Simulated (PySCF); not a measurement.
## Substituent chemical shifts

Parent skeleton `[N:1]#[C:2][c:3]1[cH:4][cH:5][cH:6][cH:7][cH:8]1`; one hydrogen on atom 6 is replaced by X. Hydrogens on one atom are averaged.

[PySCF 2.14.0 with density-fitted response routines: coordinates at the GFN2-xTB level; shieldings: GIAO PBE0/pcSseg-1; single conformer; non-relativistic Hamiltonian; fast rotation and ring inversion assumed for equivalent nuclei; gas phase]

Chemical shifts δ = σref − σ; 15N (267.73 ppm) against NH3; 13C (186.93 ppm), 1H (31.72 ppm) vs TMS, all at this level.

Parent (X = H): N1 316.5, C2 124.5, C3 117.8, C4/C8 140.0, C5/C7 134.5, C6 137.7, H(C4)/H(C8) 8.00, H(C5)/H(C7) 7.78 ppm. Effects are Δδ = δ(X) − δ(H), positive for deshielding.

Question: Give Δδ (ppm) for X = CHO, F, CH3.

Answer: 
| X | SMILES | N1 | C2 | C3 | C4/C8 | C5/C7 | C6 | H(C4)/H(C8) | H(C5)/H(C7) |
| --- | --- | --- | --- | --- | --- | --- | --- | --- | --- |
| CHO | N#Cc1ccc(C=O)cc1 | +7.7 | -0.7 | +5.3 | +0.3 | +2.4 | +4.5 | +0.17 | +0.53 |
| F | N#Cc1ccc(F)cc1 | -0.5 | -0.8 | -4.6 | +2.4 | -12.0 | +37.4 | +0.00 | -0.32 |
| CH3 | Cc1ccc(C#N)cc1 | -1.7 | +0.2 | -3.3 | +0.0 | +0.3 | +11.1 | -0.11 | -0.20 |

Question: Which position responds most, and to which substituents?

Answer: C6: from +4.5 ppm with CHO to +37.4 ppm with F.

Experimental scales use liquid or dissolved standards, which lie at an offset from isolated NH3 (liquid NH3: subtract about 20 ppm). Unscaled 15N shifts of sp2 nitrogen often come out too high even then, by a few to some tens of ppm.

Timing: 4 timed runs behind this (PBE0/pcSseg-1 NMR shielding; inputs of 13 to 16 atoms) took 26 to 78 s of wall time each, on one thread of various Arm Neoverse and Intel Xeon processors (where recorded). Some hosts were shared with other jobs.
